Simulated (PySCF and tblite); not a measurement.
Values are calculated unless marked as measured or tabulated.
System: C4H6O2, numbered as in [CH3:1]/[C:2]([OH:3])=[CH:4]/[CH:5]=[O:6].

For the rotation about the C2–O3 bond (torsion C1–C2–O3–H from 180° to 360°, rising): electronic barrier 6.67 kcal/mol, zero-point change -0.75 kcal/mol, thermal and entropy terms at 200 K a further 0.06 kcal/mol (symmetry numbers apart). The minimum is Cs, the saddle C1. Level: PBE0/pcSseg-1 + D3(BJ) on PBE0-D3(BJ)/def2-SVP stationary points, with GFN2-xTB thermal terms. Rate constants are transition-state-theory values, counting equivalent paths, without tunnelling. Programs: tblite and PySCF.

Q: How many equivalent paths lead out of the minimum?

A: 2: the symmetry number of the minimum is 1, that of the saddle displaced along its mode 1, and the displaced saddle is chiral while the minimum is not, which doubles the count.

Q: Work out the rate at 200 K.

A: ΔG‡ = 5.98 kcal/mol; k_B T/h = 4.2×10¹² s⁻¹; exp(−ΔG‡/RT) = 2.9×10⁻⁷; times 2 gives k = 2.4×10⁶ s⁻¹.

Cost: the calculation behind this (12 atoms in its input) took 2.5 min of wall time on one thread of Intel Xeon Platinum 8488C, with a peak memory of 0.64 GiB. The host was shared with other jobs.
